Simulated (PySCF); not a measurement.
# SiCl2 (SMILES Cl[Si]Cl): levels of theory compared

We compute a comparison of 6 runs (B3LYP/STO-3G, M06-2X/STO-3G, PBE/STO-3G, MP2/STO-3G, UMP2/STO-3G, CISD/STO-3G) of SiCl2. Input form: a Python script.

Program for the calculation: PySCF 2.14.0.

### Step 1. The system as given

SiCl2: 3 atoms, total charge 0, spin state singlet. SMILES: `Cl[Si]Cl`. The Si1–Cl2 distance was set to 3.078 Å, away from the relaxed value. At this shape the atoms don't form one bonded unit as the SMILES string has it.

Bond lengths: Si1–Cl3 2.052 Å. A long bond or contact: Si1–Cl2 3.078 Å.

### Step 2. The energy at B3LYP/STO-3G (run 1)

Input file input.py:

```python
from pyscf import gto, dft

mol = gto.M(
    atom='''
Si    -1.479797    -0.001805    -2.883769
Cl     2.988848    -0.035791     0.839190
Cl    -4.488071     0.060254    -0.437311
''',
    verbose=3,
    basis='sto-3g',
    max_memory=1860,
    charge=0,
    unit='bohr',
)

mf = dft.RKS(mol, xc='b3lyp')
mf.grids.level = 5
mf.conv_tol = 1e-10
mf.kernel()
if not mf.converged:
    mf = mf.newton().run(mf.mo_coeff, mf.mo_occ)

e_final = mf.e_tot
print('Final energy', e_final)
```

The run is started by

```
$ OMP_NUM_THREADS=1 python input.py
```

What it wrote:

```text
converged SCF energy = -1196.47045510286
Final energy -1196.470455102861
```

It took 7.2 s on 1 thread of Arm Neoverse N1, shared host; peak memory 0.22 GiB.

### Step 3. A single-point energy at M06-2X/STO-3G (run 2)

Input file start.xyz:

```xyz
3

Si    -0.783075    -0.000955    -1.526025
Cl     1.581630    -0.018940     0.444080
Cl    -2.374985     0.031885    -0.231415
```

Input file job.py:

```python
from pyscf import gto, dft

mol = gto.M(
    atom='start.xyz',
    max_memory=1860,
    spin=0,
    verbose=3,
    charge=0,
    basis='sto-3g',
)

ks = dft.RKS(mol)
ks.xc = 'm06-2x'
ks.conv_tol = 1e-10
ks.grids.level = 5
ks.kernel()
if not ks.converged:
    ks = ks.newton().run(ks.mo_coeff, ks.mo_occ)

e_final = ks.e_tot
print('E(%s) = %.9f' % ('M06-2X', e_final))
```

The run is started by

```
$ OMP_NUM_THREADS=1 python job.py
```

What it wrote:

```text
converged SCF energy = -1196.52046265519
E(M06-2X) = -1196.520462655
```

Wall time 7.5 s (1 thread of Arm Neoverse N1, shared host); peak memory 0.23 GiB.

Runs 3 to 5 aren't shown in full; the table further down has their settings and results.

### Step 4. A single-point energy at CISD/STO-3G (run 6)

Input file run.py:

```python
from pyscf import gto, ci

mol = gto.Mole()
mol.atom = '''
Si    -1.479797    -0.001805    -2.883769
Cl     2.988848    -0.035791     0.839190
Cl    -4.488071     0.060254    -0.437311
'''
mol.unit = 'bohr'
mol.verbose = 3
mol.spin = 0
mol.basis = 'sto-3g'
mol.max_memory = 1860
mol.build()

calc0 = mol.RHF()
calc0.conv_tol = 1e-10
calc0.kernel()
if not calc0.converged:
    calc0 = calc0.newton().run(calc0.mo_coeff, calc0.mo_occ)

cisd = ci.CISD(calc0, frozen=15)
cisd.kernel()
etot = cisd.e_tot
print('Final energy', etot)
```

The run is started by

```
$ OMP_NUM_THREADS=1 python run.py
```

What it wrote:

```text
converged SCF energy = -1194.71676592886
E(RCISD) = -1194.783961617719  E_corr = -0.06719568886289617
Final energy -1194.7839616177191
```

Wall time 1.2 s (1 thread of Arm Neoverse N1, shared host); peak memory 0.12 GiB.

### Step 5. The series

```
run          level  integration grid  frozen core orbitals  follow instability   energy (Eh)  dipole moment (D) of the reference  HOMO energy (eV)  LUMO energy (eV)  wall time
  1   B3LYP/STO-3G                 5                     –                   –  -1196.470455                                6.27             -3.80             -1.63      7.2 s
  2  M06-2X/STO-3G                 5                     –                   –  -1196.520463                                6.90             -5.21             -0.72      7.5 s
  3     PBE/STO-3G                 5                     –                   –  -1195.921555                                5.72             -2.80             -2.13      7.5 s
  4     MP2/STO-3G                 –                    15                   –  -1194.768048                                8.21             -6.36              1.98      1.1 s
  5    UMP2/STO-3G                 –                    15                 yes  -1194.759117                                4.24             -5.92              2.38      1.2 s
  6    CISD/STO-3G                 –                    15                   –  -1194.783962                                8.21             -6.36              1.98      1.2 s
```

### Step 6. Outcome

| quantity | value |
| --- | --- |
| run 6: total energy | -1194.78396 Eh |
| run 6: dipole moment (Hartree–Fock density) | 8.21 D |
| run 6: HOMO energy (Hartree–Fock orbitals) | -6.36 eV |
| run 6: LUMO energy (Hartree–Fock orbitals) | 1.98 eV |
| run 6: HOMO–LUMO gap (Hartree–Fock orbitals) | 8.33 eV |
| run 6: correlation energy (15 core orbitals frozen) | -67.2 mEh |

Among the runs that give it from their own density at one geometry, the dipole moment runs from 5.72 D (PBE/STO-3G) to 6.90 D (M06-2X/STO-3G). Among the like runs compared (one geometry, species and surroundings), the HOMO–LUMO gap runs from 0.67 eV (PBE/STO-3G) to 4.49 eV (M06-2X/STO-3G). Totals of different functionals can't be ranked against each other. In runs 1, 2, 3, 4, 5, 6 the basis is minimal, so dipoles, gaps and forces are rough. Spin contamination of the reference: run 5 ⟨S²⟩ = 0.60. Values this far off mean a mixture of spin states, so those rows aren't the state named. All runs together took 26 s, the longest 7.5 s.
